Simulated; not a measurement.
# CoBr2, first-principles data

CoBr2:
```xyz
3
Lattice="3.7294 0.0000 0.0000 -1.8647 3.2298 0.0000 0.0000 0.0000 6.1652" Properties=species:S:1:pos:R:3 pbc="T T T"
Co     0.0000     0.0000     0.0000
Br     0.0000     2.1532     1.4250
Br     1.8647     1.0766     4.7401
```
The run is spin-polarised; directions of the spins, atom by atom: ↑ 0 0.

Space group P-3m1 (No. 164), CdI2 type; conventional cell a = 3.7294 Å, b = 3.7294 Å, c = 6.1652 Å, α = 90.00°, β = 90.00°, γ = 120.00°.

Method: r²SCAN+D4 (plane waves, PAW). Geometry: relaxed at this level of theory. Other levels are named where they apply.

**Cell and energy**

* **Volume per atom**: 24.75 Å³
* **Density**: 4.89 g/cm³
* **Formation energy from the elements (no fitted shifts)**: -0.63 eV/atom

**Electronic structure**

Band gap: 1.49 eV (indirect)
Valence-band maximum: at M
Conduction-band minimum: at K (2 equivalent valleys)
Smallest direct gap on the standard path: 1.57 eV
Electron effective mass: 4.2, 4.2, 21 mₑ (principal values)

**Magnetism**

* **Magnetic order**: ferromagnetic
* **Net moment**: 1.00 μB per atom

**Mechanics**

Bulk modulus (Birch–Murnaghan fit): 18.0 GPa
Pressure derivative B′: 12.1

**Charges**

* **Bader charges**: Co +1.08, Br -0.54 e

Measured values beside these (the calculation is for a static lattice, so differences also hold thermal and zero-point effects unless the basis says static lattice):

| quantity | measured | r²SCAN+D4 | basis and source |
|---|---|---|---|
| ΔH_f (eV/atom) | -0.76 | -0.63 | room temperature; 298 K; as given in CRC Handbook of Chemistry and Physics, Standard Thermodynamic Properties of Chemical Substances |

The workflow started from a Materials Project entry (that database holds measured and hypothetical structures alike); the Crystallography Open Database files this formula in space group No. 164, but the cells were not matched. Whether it is the stable phase at ambient conditions was not checked. The r²SCAN+D4 relaxation kept the symmetry of its start; its stability against distortions is not shown here. Magnetic state: ferromagnetic, chosen from 3 collinear starts compared on coarse meshes (ties went to the first, and starts can fall back to one state), not a proven ground state. Other orbital occupations within this spin state were not tried. No Hubbard U is applied. The references are the lowest solids computed at this level, not always the standard phases. Scalar-relativistic: spin–orbit coupling is off unless named, which matters more the heavier the elements.

Potentials: the later of the program's two PAW sets.
